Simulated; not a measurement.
# What a trial cell of Ca2Sb relaxes into

Computed with an electronic-structure code, DFT PBE, scalar-relativistic, plane waves, PAW. Cutoff 420 eV, Γ-centred k mesh, Gaussian smearing, no spin polarisation in the final step.

Ca2Sb was placed on the Cu2Sb structure type (P4/nmm, No. 129), with Ca in place of Cu, at a guessed volume.

```xyz
6
Lattice="4.9301 0.0000 0.0000 0.0000 4.9301 0.0000 0.0000 0.0000 7.5223" Properties=species:S:1:pos:R:3 pbc="T T T"
Ca    0.0000    0.0000    0.0000
Ca    2.4650    2.4650    0.0000
Ca    0.0000    2.4650    2.0310
Ca    2.4650    0.0000    5.4913
Sb    0.0000    2.4650    5.2656
Sb    2.4650    0.0000    2.2567
```

Cell and atoms relax at zero pressure; the relaxation can't lower the symmetry of the start. After a coarse first stage the cell is made exact in the group found at 0.06 Å.

Formation energies are uncorrected and refer to the elements' standard structures at the same level.

(1) Describe the relaxed structure.

(2) What are its volume, energy, density and gap?

Answers

(1) It keeps P4/nmm (No. 129). The result has the Cu2Sb structure. Conventional cell: a = 4.756 Å, c = 8.416 Å. Ca on Wyckoff site a (2 atoms of the primitive cell) is coordinated by 4 Sb at 3.25 Å, 4 Ca at 3.36 Å and 4 Ca at 3.83 Å; around Ca on Wyckoff site c (2 atoms of the primitive cell) lie 1 Sb at 3.20 Å, 4 Sb at 3.45 Å, 4 Ca at 3.83 Å and 4 Ca at 4.14 Å; Sb is coordinated by 5 Ca at 3.20–3.25 Å and 4 Ca at 3.45 Å.

```cif
data_structure
_symmetry_space_group_name_H-M 'P4/nmm:1'
_symmetry_Int_Tables_number 129
_cell_length_a 4.7557
_cell_length_b 4.7557
_cell_length_c 8.4158
_cell_angle_alpha 90.000
_cell_angle_beta 90.000
_cell_angle_gamma 90.000
_cell_volume 190.34
loop_
_atom_site_label
_atom_site_type_symbol
_atom_site_symmetry_multiplicity
_atom_site_Wyckoff_symbol
_atom_site_fract_x
_atom_site_fract_y
_atom_site_fract_z
_atom_site_occupancy
Ca1 Ca 2 a 0.00000 0.00000 0.00000 1
Ca2 Ca 2 c 0.00000 0.50000 0.35663 1
Sb1 Sb 2 c 0.00000 0.50000 0.73672 1
```

(2) The volume per atom is 31.72 Å³. The density is 3.52 g/cm³, the energy over the elements is -0.79 eV/atom and the gap on the 8×8×6 mesh is 0 eV (a metal).

The final run used a 8×8×6 mesh on its 6-atom cell and 0.10 eV smearing. The k mesh leaves about 4 meV/atom of noise in metals. Spin–orbit coupling is left out. Symmetry constrained the relaxation, so the result can be a saddle point. The steps took of the order of 2.2 core-minutes in all.